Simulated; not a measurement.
# C2H3FS: short molecular-dynamics run

Program: an electronic-structure code through its Python package. Level of theory: PBE/6-31G. These are calculated values, not measurements.

### Step 1. The system

Bond lengths: C1–C2 1.271 Å, C2–F3 1.327 Å, C2–S4 1.742 Å, C1–H5 1.143 Å, C1–H6 1.107 Å, S4–H7 1.356 Å. Angles: C1–C2–F3 116.8°, C1–C2–S4 125.3°, F3–C2–S4 117.8°, C2–C1–H5 123.4°, C2–C1–H6 124.3°, H5–C1–H6 112.3°, C2–S4–H7 97.1°.

The script reads c2h3fs.xyz:

```xyz
7

C    -0.45160    0.55930    0.45030
C     0.34890   -0.41740    0.31010
F     0.83540   -0.95710    1.42040
S     0.90060   -1.05700   -1.21390
H    -0.95630    1.08970   -0.42800
H    -0.75530    0.98200    1.42730
H     0.13960   -0.26740   -2.01180
```

### Step 2. The script

md.py reads:

```python
"""A short Born-Oppenheimer trajectory of C2H3FS."""

import logging
import sys

import dft as az
import numpy as np

logging.basicConfig(stream=sys.stdout, format="[%(levelname)s] %(message)s")
logger = logging.getLogger("c2h3fs")
logger.setLevel(logging.INFO)

molecule = az.Crystal.molecule_from_extxyz("c2h3fs.xyz")

calculation = molecule.calculation()
calculation = calculation.basis(gaussian="6-31G")
calculation = calculation.functional("pbe").md("nvt_nose_hoover", timestep=1.0, steps=40, temperature=300, initial_velocities="maxwell_boltzmann", seed=21, thermostat_time=20)
frames = []
calculation.session().plan().execute(on_event=lambda e: frames.append(e["data"]) if e["event"] == "md_step" else None)
logger.info("t (fs)   E_pot (eV)      E_kin (eV)   T (K)   d(0-1) (A)")
for f in frames[::1]:
    xyz = np.array(f["positions_ang"])
    logger.info(f"{f['time_fs']:6.2f} {f['lagrangian_ev']:14.5f} {f['e_kin_ev']:10.5f} {f['temperature_k']:8.1f} {np.linalg.norm(xyz[0] - xyz[1]):9.4f}")
kept = np.array([f["conserved_ev"] for f in frames])
logger.info(f"conserved energy moves by at most {1000 * np.ptp(kept):.3f} meV")
```

### Step 3. The input behind the calls

The package turns the script's settings into the engine's input:

```yaml
crystal:
  periodic: [false, false, false]
  atoms:
    - { symbol: C, position_ang: [-0.4516, 0.5593, 0.4503] }
    - { symbol: C, position_ang: [0.3489, -0.4174, 0.3101] }
    - { symbol: F, position_ang: [0.8354, -0.9571, 1.4204] }
    - { symbol: S, position_ang: [0.9006, -1.057, -1.2139] }
    - { symbol: H, position_ang: [-0.9563, 1.0897, -0.428] }
    - { symbol: H, position_ang: [-0.7553, 0.982, 1.4273] }
    - { symbol: H, position_ang: [0.1396, -0.2674, -2.0118] }
basis:
  gaussian:
    orbitals: "6-31G"
hamiltonian:
  xc: pbe
md:
  timestep: 1.0
  n_steps: 40
  ensemble: nvt_nose_hoover
  temperature: 300.0
  nose_hoover:
    tau: 20.0
  initial_velocities: maxwell_boltzmann
  seed: 21
```

### Step 4. The run

The run is started by

```sh
$ python md.py
```

Q: Estimate wall time and peak memory on 1 thread of Arm Neoverse V2, shared host.

About 52 s, with a peak of 0.17 GiB.
